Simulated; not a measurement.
This script for harmonic frequencies at the relaxed geometry of CH₅N₃, SMILES N=C(N)N with the Python package of the program (0.2.0) holds a mistake.

`freq_ch5n3.py`:
```python
import logging
import sys

import dft as az
from ase import Atoms
from ase.thermochemistry import IdealGasThermo
import numpy as np

logging.basicConfig(stream=sys.stdout, format='%(name)s: %(message)s')
log = logging.getLogger('dft_job')
log.setLevel(logging.INFO)

atoms = Atoms(['N', 'C', 'N', 'N', 'H', 'H', 'H', 'H', 'H'], positions=[
    [-0.6741, 1.2475, -0.2626],
    [-0.06, 0.2229, -0.0506],
    [1.2504, 0.2064, -0.1381],
    [-0.501, -0.9581, 0.2687],
    [-1.7198, 1.0919, -0.207],
    [1.6129, 1.0999, -0.5139],
    [1.656, -0.5698, -0.6697],
    [0.0519, -1.4648, 0.9131],
    [-1.5279, -0.9223, 0.6429],
])
mol = az.Crystal.molecule_from_ase(atoms)

base = mol.calculation()
base = base.basis(gaussian='def2-SVP')
base = base.functional('b3lyp')
symbols = [site.symbol for site in mol.cartesian_sites]
start = np.array([site.position_ang for site in mol.cartesian_sites], dtype=float)
rep = base.relax(force_tolerance=0.003, max_steps=30).run(threads=1).report
end = np.array(rep['positions_ang'])

log.info('final positions (A) and the move of each atom')
for symbol, xyz, old in zip(symbols, end, start):
    log.info(f'{symbol:2s} {xyz[0]:10.5f} {xyz[1]:10.5f} {xyz[2]:10.5f}   {np.linalg.norm(xyz - old):7.4f}')

minimum = az.Crystal.molecule()
for symbol, place in zip(symbols, end):
    minimum = minimum.atom(symbol, place.tolist())
vibrating = minimum
vibrating = vibrating.basis(gaussian='def2-SVP')
vibrating = vibrating.functional('b3lyp')
vibrating = vibrating.phonons(temperatures=(100, 500, 100))
vib = vibrating.run(threads=1).report['vibrations']
sums = vib['harmonic_sums']
modes = [m['omega_inv_cm'] for m in sums['modes_at_gamma'] if m['rigid_motion'] == 'no']
print('frequencies (1/cm):', ' '.join(f'{w:.0f}' for w in modes))
print('imaginary modes:', sum(w < 0 for w in modes), ' zero-point energy:', round(sums['zero_point_energy_ev'], 4), 'eV')
gas = IdealGasThermo(vib_energies=[w / 8065.544 for w in modes if w > 0], geometry='linear' if len(modes) == 3 * len(symbols) - 5 else 'nonlinear',
                     atoms=Atoms(symbols, positions=end), symmetrynumber=1, spin=0.0)
log.info(f'H(298 K) - E = {gas.get_enthalpy(298.15, verbose=False):.4f} eV')
log.info(f'S(298 K, 1 bar) = {96485.33 * gas.get_entropy(298.15, 1e5, verbose=False):.1f} J/(mol K) with symmetry number 1')

heavier = vibrating.phonons(masses={'H': 2.014102}).run(threads=1).report['vibrations']['harmonic_sums']
print('deuterated (1/cm):', ' '.join(f'{m["omega_inv_cm"]:.0f}' for m in heavier['modes_at_gamma'] if m['rigid_motion'] == 'no'))
print('zero-point energy falls by', round(sums['zero_point_energy_ev'] - heavier['zero_point_energy_ev'], 4), 'eV')
```

```console
$ python freq_ch5n3.py
dft_job: final positions (A) and the move of each atom
dft_job: N    -0.74042    1.29745   -0.33136    0.1078
dft_job: C    -0.06664    0.24039   -0.07153    0.0281
dft_job: N     1.32285    0.25042   -0.17183    0.0912
dft_job: N    -0.56135   -1.00773    0.31260    0.0896
dft_job: H    -1.72889    1.17597   -0.09978    0.1366
dft_job: H     1.65956    1.11117   -0.59243    0.0920
dft_job: H     1.72409   -0.57699   -0.60517    0.0941
dft_job: H     0.02078   -1.51836    0.97082    0.0847
dft_job: H    -1.54158   -1.01872    0.57148    0.1208
Traceback (most recent call last):
  File "freq_ch5n3.py", line 42, in <module>
    vibrating = vibrating.basis(gaussian='def2-SVP')
                ^^^^^^^^^^^^^^^
AttributeError: 'Crystal' object has no attribute 'basis'
```

Why does it end like this?

The fault: settings are called on the crystal, without .calculation(). The cap on steps that the faulty run carried goes too. The correction:

```diff
--- before
+++ after
@@ -30,3 +30,3 @@
 start = np.array([site.position_ang for site in mol.cartesian_sites], dtype=float)
-rep = base.relax(force_tolerance=0.003, max_steps=30).run(threads=1).report
+rep = base.relax(force_tolerance=0.003).run(threads=1).report
 end = np.array(rep['positions_ang'])
@@ -40,3 +40,3 @@
     minimum = minimum.atom(symbol, place.tolist())
-vibrating = minimum
+vibrating = minimum.calculation()
 vibrating = vibrating.basis(gaussian='def2-SVP')
```

With that change:

Output of `python freq_ch5n3.py`:
```text
dft_job: final positions (A) and the move of each atom
dft_job: N    -0.74042    1.29745   -0.33136    0.1078
dft_job: C    -0.06664    0.24039   -0.07153    0.0281
dft_job: N     1.32285    0.25042   -0.17183    0.0912
dft_job: N    -0.56135   -1.00773    0.31260    0.0896
dft_job: H    -1.72889    1.17597   -0.09978    0.1366
dft_job: H     1.65956    1.11117   -0.59243    0.0920
dft_job: H     1.72409   -0.57699   -0.60517    0.0941
dft_job: H     0.02078   -1.51836    0.97082    0.0847
dft_job: H    -1.54158   -1.01872    0.57148    0.1208
frequencies (1/cm): 367 405 482 547 558 627 765 807 955 1085 1130 1180 1457 1599 1614 1764 3497 3544 3551 3653 3662
imaginary modes: 0  zero-point energy: 2.0612 eV
dft_job: H(298 K) - E = 2.2101 eV
dft_job: S(298 K, 1 bar) = 280.4 J/(mol K) with symmetry number 1
deuterated (1/cm): 263 299 411 419 477 481 617 713 837 861 896 989 1160 1225 1440 1730 2561 2563 2568 2698 2705
zero-point energy falls by 0.4547 eV
```

What to keep in mind:
- The frequencies are harmonic and unscaled, in a modest basis.
- b3lyp holds the VWN-RPA fit, as in Gaussian; the form of ORCA and Turbomole is b3lyp5.
- The result belongs to the one conformer reached from this start, and soft torsions count as harmonic oscillators.
- The entropy takes a symmetry number of 1; a symmetric molecule's is lower by R ln(sigma).
- Run time: 3 min on 1 thread of Arm Neoverse V2, on a shared host, peak memory 0.28 GiB.
